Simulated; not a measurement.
Input file:

```yaml
crystal:
  periodic: [false, false, false]
  atoms:
    - {symbol: B, position_ang: [0.000000, -1.130054, 0.000000]}
    - {symbol: Cl, position_ang: [0.000000, 0.172299, -1.295539]}
    - {symbol: Cl, position_ang: [0.000000, 0.172299, 1.295539]}
basis:
  gaussian: {orbitals: def2-SVP}
magnetization: {spin_polarized: false, initial_magnetization: 2}
correlation: {method: sc_nevpt2, electrons: valence, active_space: {window: {electrons: 13, orbitals: 8}, states: [{multiplicity: 2, weights: [0.5, 0.5, 0.5]}, {multiplicity: 4, weights: [1]}], root: 1}}
```

```sh
$ dft run in.yaml --threads 1 --pin off --events-out ev --progress --plain --max-ram 2393MiB
```

Problem. One thing in this input was set wrong on purpose, beside settings that are merely unusual. What is the gravest fault, and what does the program do?

Solution. Multiplicity of wrong parity. How the run ends: refused.
```
Error: a molecule whose nuclei and cores have a total charge of 39 cannot have a net charge of 0 together with 2 unpaired electrons
```

The run behind this (3 atoms in its input) lasted 0.03 s of wall time on one thread of Arm Neoverse V2. The host was shared with other jobs. The program was a development build.
